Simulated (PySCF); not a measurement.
## Proton affinities (298 K, kJ/mol) at the best site tried

Energies: ωB97X-D3(BJ)/def2-TZVP (PySCF, density fitting, integration grid level 2) on PBE0-D3(BJ)/def2-SVP structures. Enthalpies at 298.15 K use unscaled PBE0-D3(BJ)/def2-SVP harmonic frequencies.

| molecule | value | site or products |
| --- | --- | --- |
| `FCl` (ClF) | 511 | `F[ClH+]` |
| cyclobutene, `C1=CCC1` (C4H6) | 765 | `[CH+]1CCC1` |
| 2-pentyne, `CC#CCC` (C5H8) | 791 | `CC=[C+]CC`, site undecided |
| formamide, `NC=O` (CH3NO) | 830 | `NC=[OH+]` |
| `C1CP1` (C2H5P) | 832 | `C1C[PH2+]1` |
| `N[SiH2]F` (FH4NSi) | 840 | `[NH3+][SiH2]F` |
| `CCOC(C)C` (C5H12O) | 850 | `CC[OH+]C(C)C` |
| `CSC1CCCCC1` (C7H14S) | 881 | `C[SH+]C1CCCCC1` |
| 3-cyanopyridine, `N#Cc1cccnc1` (C6H4N2) | 886 | `N#Cc1ccc[nH+]c1` |
| N,N-dimethylformamide, `CN(C)C=O` (C3H7NO) | 891 | `CN(C)C=[OH+]` |
| `Cc1ncc[nH]1` (C4H6N2) | 982 | `Cc1[nH]cc[nH+]1` |

Gas phase, one low conformer a species, no spin-orbit coupling; the best conformer of a species may have been missed, which can turn small differences round.

Notes. `N[SiH2]F` (FH4NSi): protonation of a hydridic H, with loss of H₂, was not considered.

Timing: 11 timed runs behind this (inputs of 2 to 22 atoms) needed 12 s to 25 min of wall time each (median 6.1 min), on one thread of various AMD EPYC, Arm Neoverse and Intel Xeon processors. The hosts were shared with other jobs.
